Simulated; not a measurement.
Zinc-blende CuBr was calculated with Hartree–Fock (PAW).

Total energies, extrapolated to zero smearing (they compare only within this program, potentials and cutoff; free atoms with spin allowed, lowest state found):

```
system                     energy (eV/atom)
-------------------------  ----------------
zinc-blende CuBr, relaxed        -4665.6542
free Cu atom                     -6583.9883
free Br atom                     -2743.4990
```

Question: Work out the cohesive energy per atom.

Answer: E_coh = [1 × (-6583.9883) + 1 × (-2743.4990)]/2 − (-4665.6542) = 1.91 eV/atom. The reference value is 2.88 ± 0.03 eV/atom (worked out here from tabulated enthalpies at 298 K, copied from a table, unchecked, brought to a static lattice with a Debye model, atoms in their spin–orbit ground levels; inputs from the CRC Handbook), not set against a level without spin–orbit coupling.

Spin–orbit coupling is left out; its size isn't shown.

The PAW data were made under PBE.

Note: the cell is over a tenth larger than the published one (another phase or state, or a fault of the published cell, is possible).
